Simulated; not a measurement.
Species: diethylaminoboronic acid, C$_{4}$H$_{12}$BNO$_{2}$ (charge 0, singlet). SMILES: CCN(CC)B(O)O
Structure (B3LYP-D3(BJ)/def2-TZVP minimum search):
```xyz
20

C      2.0386     1.5585     0.2462
C      1.0227     1.1086    -0.8005
N      0.1747     0.0007    -0.3480
C      0.8070    -1.2920    -0.5789
C      0.1212    -2.5251    -0.0092
B     -1.0679     0.3117     0.2648
O     -2.0165    -0.5761     0.7391
O     -1.3858     1.6494     0.4130
H      2.6752     2.3524    -0.1512
H      2.6867     0.7370     0.5582
H      1.5233     1.9420     1.1274
H      1.5401     0.7926    -1.7125
H      0.3860     1.9485    -1.0701
H      1.8217    -1.2597    -0.1655
H      0.9303    -1.4355    -1.6608
H      0.7456    -3.3979    -0.2055
H     -0.0099    -2.4570     1.0724
H     -0.8426    -2.7199    -0.4867
H     -1.8062    -1.5035     0.6276
H     -2.2528     1.7500     0.8166
```


Quantity: enthalpy of formation at 298 K (from the atomisation energy, B3LYP-D3(BJ)/def2-TZVP harmonic zero-point and thermal terms from the program, and the atoms' enthalpies of formation in the G2/97 table, which holds older values for B and Si; no spin-orbit terms, and no core term in the frozen-core levels), in kcal/mol. Valence correlation only, unless marked. UHF or UKS for open shells. No spin-orbit coupling. No relativistic terms. The coupled-cluster limit lacks core correlation, which all-electron functionals hold. CBS(X,Y): correlation extrapolated as X^-3; Hartree-Fock from the larger set. The bracket is a focal-point correction in the basis named.

| level | program | enthalpy of formation at 298 K (kcal/mol) |
|---|---|---|
| PBE0/def2-SVP | unnamed code | -206.1 |

Q: Estimate the value at RI-MP2/CBS(cc-pVTZ,cc-pVQZ)+[CCSD(T)-MP2]/cc-pVTZ as computed with an electronic-structure code.

A: -187.6 kcal/mol
